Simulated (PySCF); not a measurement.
C₄H₁₀NP.
SMILES with atom numbers: `[CH3:1][CH2:2][P:3]1(=[NH:4])[CH2:5][CH2:6]1` (hydrogens: H7, H8, H9 on C1; H10, H11 on C2; H12 on N4; H13, H14 on C5; H15, H16 on C6)

Structure used (GFN2-xTB, normal-mode sample at 300 K), in Å, numbered top down from 1:
```
atom  x, y, z in Å
C1    -1.934   -0.620    0.464
C2    -1.054    0.620    0.599
P3     0.232    0.207   -0.560
N4    -0.385   -0.034   -1.962
C5     1.954    0.798   -0.055
C6     1.535   -0.696    0.297
H7    -2.843   -0.570    1.012
H8    -1.288   -1.539    0.578
H9    -2.173   -0.697   -0.634
H10   -1.469    1.519    0.202
H11   -0.674    0.846    1.619
H12    0.435   -0.584   -2.542
H13    2.657    0.893   -0.897
H14    2.234    1.490    0.789
H15    1.602   -0.996    1.380
H16    2.111   -1.478   -0.191
```

Method: TDDFT CAM-B3LYP/def2-SVPD, vertical, gas phase, core orbitals frozen in the response in PySCF. The geometry is no minimum: it is one classical normal-mode sample at 300 K about the GFN2-xTB minimum, 0.83 eV above it at that level.

Transition dipole moments from the ground state, in atomic units and in the frame of the coordinates above (overall signs are arbitrary), for the states with f of 0.002 or more among the lowest 5:

```tsv
state	E (eV)	μx	μy	μz
S1	5.423	-0.296	-0.381	0.029
S3	6.628	-0.356	-0.011	-0.216
S4	6.654	0.019	0.055	0.124
S5	6.780	0.022	0.162	-0.010
```

Work out the oscillator strengths.

f = (2/3) ΔE |μ|² with ΔE in hartree (27.2114 eV).

| state | \|μ\|² (au) | \|μ\| (D) | f |
| --- | --- | --- | --- |
| S1 | 0.234 | 1.23 | 0.031 |
| S3 | 0.173 | 1.06 | 0.028 |
| S4 | 0.019 | 0.35 | 0.003 |
| S5 | 0.027 | 0.42 | 0.004 |

Which bond between heavy atoms lies closest to the direction of the S1 transition dipole?

C1–C2, at 9° from it; next C5–C6 at 24°.

What angle do the transition dipoles of S1 and S3 make?

|cos θ| = |μa·μb| / (|μa| |μb|) = 0.51, so θ ≈ 59° (taken between 0 and 90°, since the signs are arbitrary).

How is the summed strength of these states shared among x, y and z?

(2/3) Σ ΔE μα² gives 0.032 for x, 0.024 for y and 0.010 for z, 0.067 in all.

What peak molar absorption coefficient would the strongest computed level give as a lone Gaussian band 0.3 eV wide at half height?

ε(max) = 2.175×10⁸ f / FWHM, with the width in cm⁻¹. S1: 2.175×10⁸ × 0.0311 / 2420 ≈ 2800 L mol⁻¹ cm⁻¹.

Run time: the TDDFT CAM-B3LYP/def2-SVPD run behind this (16 atoms in its input) needed 75 s on one thread (processor not recorded).
